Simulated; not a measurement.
Input (B97M-V/def2-TZVPD):

Input:
```yaml
crystal:
  periodic: [false, false, false]
  atoms:
    - {symbol: C, position_ang: [0.05391172, 0.80080368, -0.10182354]}
    - {symbol: N, position_ang: [-0.07202677, -0.70518643, -0.08531619]}
    - {symbol: H, position_ang: [0.20860883, -1.14742715, 0.80112789]}
    - {symbol: H, position_ang: [-1.05121284, -0.94323814, -0.19400284]}
    - {symbol: H, position_ang: [-0.09433519, 1.20392142, 0.92877463]}
    - {symbol: H, position_ang: [1.11765621, 1.01822688, -0.32774514]}
basis:
  gaussian:
    orbitals: def2-TZVPD
hamiltonian:
  xc: {name: B97M-V}
total_charge: -1
output: {forces: true}
```

Output:

```
Functional definition: B97M-V
integrals: 0.03 GiB planned
557 factors; their error is unknown
mean field: 0.30 GiB planned
mean field evaluation 1: about -2588.1180 eV, gradient 2.9e1 eV
mean field evaluation 2: about -2564.0567 eV, gradient 7.3e1 eV
mean field evaluation 4: about -2590.4098 eV, gradient 6.5e0 eV
mean field evaluation 8: about -2590.5267 eV, gradient 1.7e-1 eV
mean field evaluation 16: about -2590.5068 eV, gradient 3.3e-4 eV
mean field -2590.50680834 eV, -95.1993692981 hartree, gradient 5.2e-5 eV, S^2 0.000000; 0 other end points of the search recorded, 0 dependent functions left out
the calculation of the forces begins
reference -2590.50687014 eV, -95.1993715690 hartree; 9, 9 occupied and 101, 101 virtual orbitals, 557 factors
Total energy: -2590.50687014 eV, -95.1993715690 hartree
Atom 0 at     0.053912     0.800804    -0.101824 Å, force    -0.055072    -0.139428     0.002545 eV/Å
Atom 1 at    -0.072027    -0.705186    -0.085316 Å, force    -0.106247     0.077378    -0.004913 eV/Å
Atom 2 at     0.208609    -1.147427     0.801128 Å, force    -0.047182     0.073015    -0.088063 eV/Å
Atom 3 at    -1.051213    -0.943238    -0.194003 Å, force     0.208183     0.052496     0.068785 eV/Å
Atom 4 at    -0.094335     1.203921     0.928775 Å, force     0.069910    -0.021343    -0.074436 eV/Å
Atom 5 at     1.117656     1.018227    -0.327745 Å, force    -0.069593    -0.042118     0.096082 eV/Å
Dipole moment:    -0.001866    -0.637609     0.437252 e Å
```
